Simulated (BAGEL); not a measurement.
# ROHF/6-31G(d) (density fitting with qzvpp-jkfit, spherical functions) run of COF3 (SMILES [O]C(F)(F)F)

What is the vertical doublet–quartet gap of COF3 at ROHF/6-31G* (density fitting with qzvpp-jkfit, spherical functions)? 

The results are computed with BAGEL 1.2.2.

2 further runs of the same task are left out: 2 that didn't finish.

## Step 1: The structure to begin with

COF3: 5 atoms, total charge 0, spin state doublet. As SMILES, `[O]C(F)(F)F`. Geometry: relaxed at GFN2-xTB.

Bond lengths: O1–C2 1.265 Å, C2–F3 1.368 Å, C2–F4 1.350 Å, C2–F5 1.358 Å. Angles: O1–C2–F3 111.7°, O1–C2–F4 114.9°, O1–C2–F5 113.5°, F3–C2–F4 105.3°, F3–C2–F5 105.1°, F4–C2–F5 105.4°.

## Step 2: A single-point energy at ROHF/6-31G(d) (density fitting with qzvpp-jkfit, spherical functions)

input.json

```json
{ "bagel": [

{
  "title": "molecule",
  "basis": "6-31gs.json",
  "df_basis": "qzvpp-jkfit",
  "angstrom": true,
  "geometry": [
    { "atom": "O", "xyz": [   -0.853800,    0.119230,    1.020560 ] },
    { "atom": "C", "xyz": [   -0.055290,    0.005440,    0.045550 ] },
    { "atom": "F", "xyz": [    1.153020,   -0.503760,    0.436540 ] },
    { "atom": "F", "xyz": [   -0.479920,   -0.807890,   -0.944710 ] },
    { "atom": "F", "xyz": [    0.235990,    1.186970,   -0.557940 ] }
  ]
},
{
  "title": "rohf",
  "nopen": 1
},
{
  "title": "print",
  "file": "orbitals.molden",
  "orbitals": true
}

]}
```

The basis set 6-31G* is read from a file made from the Basis Set Exchange's data (not shown).

Launch:

```
$ BAGEL_NUM_THREADS=1 BAGEL input.json > input.out
```

What it wrote:

```text
* using 1 threads per process

  ===============================================================
  ===============================================================

  *** Geometry ***

  { "atom" : "O", "xyz" : [     -1.613448,      0.225312,      1.928579 ] },
  { "atom" : "C", "xyz" : [     -0.104483,      0.010280,      0.086077 ] },
  { "atom" : "F", "xyz" : [      2.178892,     -0.951968,      0.824941 ] },
  { "atom" : "F", "xyz" : [     -0.906917,     -1.526691,     -1.785243 ] },
  { "atom" : "F", "xyz" : [      0.445956,      2.243048,     -1.054354 ] },

  Number of auxiliary basis functions:      383

  Since a DF basis is specified, we compute 2- and 3-index integrals:
    o Being stored without compression. Storage requirement is 0.015 GB

  Number of basis functions:       70
  Number of electrons      :       41

    * METHOD: MOLECULE                             0.13

  *** Open-shell HF ***

  === Nuclear Repulsion ===
   194.8003603351

      * DIIS with orbital gradients will be used.

  === ROHF iteration (6-31gs.json) ===
      0       -410.72259531          0.05765932           0.07
      1       -410.89596690          0.03713572           0.07
      2       -410.95553284          0.02235815           0.07
      3       -410.98925359          0.00133624           0.06
      4       -410.98970261          0.00050668           0.06
      5       -410.98981064          0.00012297           0.07
      6       -410.98982789          0.00003918           0.07
      7       -410.98983207          0.00002080           0.06
      8       -410.98983230          0.00001164           0.06
      9       -410.98983238          0.00000769           0.06
     10       -410.98983242          0.00000458           0.06
     11       -410.98983238          0.00000199           0.06
     12       -410.98983241          0.00000090           0.06
     13       -410.98983243          0.00000046           0.06
     14       -410.98983244          0.00000035           0.06
     15       -410.98983244          0.00000033           0.06
[... 20 lines of this table left out ...]
     36       -410.98983246          0.00000009           0.06
     37       -410.98983246          0.00000003           0.06
     38       -410.98983246          0.00000002           0.06
     39       -410.98983246          0.00000001           0.06
     40       -410.98983246          0.00000001           0.06
     41       -410.98983246          0.00000001           0.06
     42       -410.98983246          0.00000001           0.07
     43       -410.98983246          0.00000001           0.06
    * SCF iteration converged.

    * S^2 (ROHF) is 0.7500

    * Permanent dipole moment:
           (    0.240865,    -0.027611,    -0.256899) a.u.

    * METHOD: ROHF                                 2.87

    * METHOD: PRINT                                0.01

  ===============================================================
```

It took 3.3 s on 1 thread of Arm Neoverse V1, shared host.

## Step 3: The quartet

input.json

```json
{ "bagel": [

{
  "title": "molecule",
  "basis": "6-31gs.json",
  "df_basis": "qzvpp-jkfit",
  "angstrom": true,
  "geometry": [
    { "atom": "O", "xyz": [      -0.853800,       0.119230,       1.020560 ] },
    { "atom": "C", "xyz": [      -0.055290,       0.005440,       0.045550 ] },
    { "atom": "F", "xyz": [       1.153020,      -0.503760,       0.436540 ] },
    { "atom": "F", "xyz": [      -0.479920,      -0.807890,      -0.944710 ] },
    { "atom": "F", "xyz": [       0.235990,       1.186970,      -0.557940 ] }
  ]
},

{
  "title": "rohf",
  "nopen": 3
},

{
  "title": "print",
  "file": "orbitals.molden",
  "orbitals": true
}

]}
```

The basis set 6-31G* is read from a file made from the Basis Set Exchange's data (not shown).

Launch:

```
$ BAGEL_NUM_THREADS=1 BAGEL input.json > input.out
```

What it wrote:

```text
* using 1 threads per process

  ===============================================================
  ===============================================================

  *** Geometry ***

  { "atom" : "O", "xyz" : [     -1.613448,      0.225312,      1.928579 ] },
  { "atom" : "C", "xyz" : [     -0.104483,      0.010280,      0.086077 ] },
  { "atom" : "F", "xyz" : [      2.178892,     -0.951968,      0.824941 ] },
  { "atom" : "F", "xyz" : [     -0.906917,     -1.526691,     -1.785243 ] },
  { "atom" : "F", "xyz" : [      0.445956,      2.243048,     -1.054354 ] },

  Number of auxiliary basis functions:      383

  Since a DF basis is specified, we compute 2- and 3-index integrals:
    o Being stored without compression. Storage requirement is 0.015 GB

  Number of basis functions:       70
  Number of electrons      :       41

    * METHOD: MOLECULE                             0.13

  *** Open-shell HF ***

  === Nuclear Repulsion ===
   194.8003603351

      * DIIS with orbital gradients will be used.

  === ROHF iteration (6-31gs.json) ===
      0       -410.10166478          0.05559712           0.07
      1       -410.18242496          0.04851495           0.06
      2       -410.26584443          0.03741681           0.06
      3       -410.40351902          0.00284143           0.06
      4       -410.40817303          0.00189069           0.06
      5       -410.41263910          0.00164574           0.07
      6       -410.41596658          0.00153269           0.07
      7       -410.42002131          0.00136630           0.07
      8       -410.42644853          0.00103152           0.06
      9       -410.42936375          0.00096337           0.06
     10       -410.43238731          0.00085404           0.06
     11       -410.43301332          0.00149797           0.07
     12       -410.43216172          0.00103064           0.06
     13       -410.43208683          0.00068672           0.07
     14       -410.43201183          0.00043485           0.06
     15       -410.43178168          0.00032486           0.06
[... 58 lines of this table left out ...]
     74       -410.43178681          0.00000003           0.06
     75       -410.43178681          0.00000003           0.06
     76       -410.43178681          0.00000003           0.06
     77       -410.43178681          0.00000004           0.06
     78       -410.43178681          0.00000002           0.06
     79       -410.43178680          0.00000002           0.07
     80       -410.43178680          0.00000001           0.07
     81       -410.43178681          0.00000001           0.07
    * SCF iteration converged.

    * S^2 (ROHF) is 3.7500

    * Permanent dipole moment:
           (    0.898473,    -0.092699,    -0.832245) a.u.

    * METHOD: ROHF                                 5.30

    * METHOD: PRINT                                0.01

  ===============================================================
```

Wall time 5.7 s (1 thread of Arm Neoverse V1, shared host).

## Step 4: What came out

At ROHF/6-31G* (density fitting with qzvpp-jkfit, spherical functions):

| quantity | value |
| --- | --- |
| doublet: total energy | -410.98983 Eh |
| doublet: dipole moment | 0.90 D |
| doublet: ⟨S²⟩ | 0.750 |
| quartet: total energy | -410.43179 Eh |
| quartet: dipole moment | 3.12 D |
| quartet: ⟨S²⟩ | 3.750 |
| vertical energy of the quartet above the doublet | 15.185 eV |

In words: At this shape the quartet lies 15.19 eV (350 kcal/mol) above the doublet.
